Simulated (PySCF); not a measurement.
Identify the unknown among the candidates.

All candidates are C4H8O2.

| technique | computed result |
| --- | --- |
| 13C NMR | chemical shifts (computed TMS as zero) by class: 178.3 (1 C), 37.5 (1 C), 21.9 (1 C), 15.6 (1 C) ppm [GIAO PBE0/pcSseg-1] |
| 1H NMR | chemical shifts (computed TMS as zero) by class: 6.08 (1 H), 2.28 (2 H), 1.64 (2 H), 1.02 (3 H) ppm [GIAO PBE0/pcSseg-1] |
| NMR, other nuclei | isotropic shieldings of nuclei other than C and H, by class: -103 (1 O), 127 (1 O) ppm [GIAO PBE0/pcSseg-1] |
| Dipole | 1.56 D [PBE0/pcSseg-1] |
| Rotational structure | rotational constants A, B, C: 9.117, 1.851, 1.584 GHz [GFN2-xTB] |

Gas-phase values; electronic properties from PySCF, density fitting. Levels stand in brackets. One conformer (not necessarily the lowest) at the GFN2-xTB geometry, without solvent, vibrations or thermal averaging. NMR classes are plain means over equivalent atoms (diastereotopic ones count apart unless rotation or inversion swaps them), as if these changed places fast.

Question: Which candidate is it?
A. `CCCC(=O)O`
B. `C1COCCO1`
C. `CCC(=O)OC`
D. `CC(C)C(=O)O`

Answer: A. It is `CCCC(=O)O`. Numbering: `[CH3:1][CH2:2][CH2:3][C:4](=[O:5])[OH:6]`. Its formula, C4H8O2, gives 1 degree of unsaturation: 0 rings and 1 π bond in the structure found. 4 carbons fall into 4 classes; from least to most shielded: carboxylic acid carbon [C4] (178.3 ppm), sp3 carbon next to a carbonyl [C3] (37.5 ppm), chain CH2 carbon [C2] (21.9 ppm), methyl carbon [C1] (15.6 ppm). Hydrogen classes from least to most shielded: 1 H on an acid hydroxyl oxygen, O6 (6.08 ppm), 2 H on an sp3 carbon next to a carbonyl, C3 (2.28 ppm), 2 H on a chain CH2 carbon, C2 (1.64 ppm), 3 H on a methyl carbon, C1 (1.02 ppm). The other shieldings belong to: -103 ppm, acid carbonyl oxygen [O5]; 127 ppm, acid hydroxyl oxygen [O6]. The optimised geometry has point group Cs and is an asymmetric top.

The others, at the same levels:
- `CC(C)C(=O)O` fails: it has 3 carbon classes against 4; its computed 13C shifts are 182.5 (1 C), 36.4 (1 C), 21.7 (2 C) ppm, 1H shifts are 5.97 (1 H), 2.56 (1 H), 1.25 (6 H) ppm and rotational constant A is 5.038 GHz (against 9.117 GHz).
- `C1COCCO1` fails: it has 1 carbon class against 4; its computed 13C shifts are 71.2 (4 C) ppm, 1H shifts are 3.71 (8 H) ppm and rotational constant A is 5.150 GHz (against 9.117 GHz).
- `CCC(=O)OC` fails: its computed 13C shifts are 181.2 (1 C), 53.6 (1 C), 30.3 (1 C), 10.6 (1 C) ppm, 1H shifts are 3.85 (3 H), 2.34 (2 H), 1.12 (3 H) ppm and rotational constant A is 9.591 GHz (against 9.117 GHz).

Each candidate is one conformer, not necessarily the lowest. The conformers computed, where there is a choice (atom-mapped SMILES and torsion angles):
- `[CH3:1][CH2:2][CH2:3][C:4](=[O:5])[OH:6]`: C1–C2–C3–C4 180°, C2–C3–C4–O5 0°, H–O6–C4–C3 180°
- `[CH3:1][CH:2]([CH3:3])[C:4](=[O:5])[OH:6]`: C1–C2–C4–O5 34°, H–O6–C4–C2 -178°
- `[CH3:1][CH2:2][C:3](=[O:4])[O:5][CH3:6]`: C1–C2–C3–O4 0°, C2–C3–O5–C6 180°

Run times: 6 timed runs behind this (inputs of 14 atoms) needed 12 to 27 s of wall time each (median 15 s), on one thread (processor not recorded).
